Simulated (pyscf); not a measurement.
CH₄ + H₃C–InH–Cl → H₃C–In(CH₃)–Cl + H₂ (four-centre exchange; singlet surface; C–H, H–In broken, C–In, H–H formed). Single points on ωB97X-D3(BJ)/def2-SVP structures (PySCF, gas phase). Energies in kJ/mol from the separated reactants.

| level | barrier | reaction energy |
|---|---|---|
| ωB97X-D3(BJ)/def2-TZVP | 210.8 | +35.5 |
| PBE/def2-TZVP | 197.4 | +40.7 |
| r²SCAN/def2-TZVP | (withheld) | +40.3 |
| PBE0-D3(BJ)/def2-TZVP | 201.2 | +41.5 |
| ωB97M-D3(BJ)/def2-TZVP | (withheld) | (withheld) |
| HF/def2-TZVP | 290.5 | +65.3 |

Question: What belongs in the gaps?

Answer: 
- r²SCAN/def2-TZVP, barrier: 199.6
- ωB97M-D3(BJ)/def2-TZVP, barrier: 219.8
- ωB97M-D3(BJ)/def2-TZVP, reaction energy: +44.6

The functionals in the table span 22.4 kJ/mol in this barrier, from PBE to ωB97M-D3(BJ)/def2-TZVP. On the reactant side the descent ends in a complex (not fully relaxed), 17.4 kJ/mol under the separated species and 228.2 kJ/mol under the saddle at ωB97X-D3(BJ)/def2-TZVP. At the saddle there is also a short H–In contact that neither side keeps. The same reactants have a lower exit, to H₃C–InH–CH₃ + HCl (barrier +188.2 kJ/mol at ωB97M-D3(BJ)/def2-TZVP, against +219.8 kJ/mol here). One saddle was located; it need not be the lowest between these sides. Elements past Kr carry the def2 core potentials, without spin-orbit coupling.
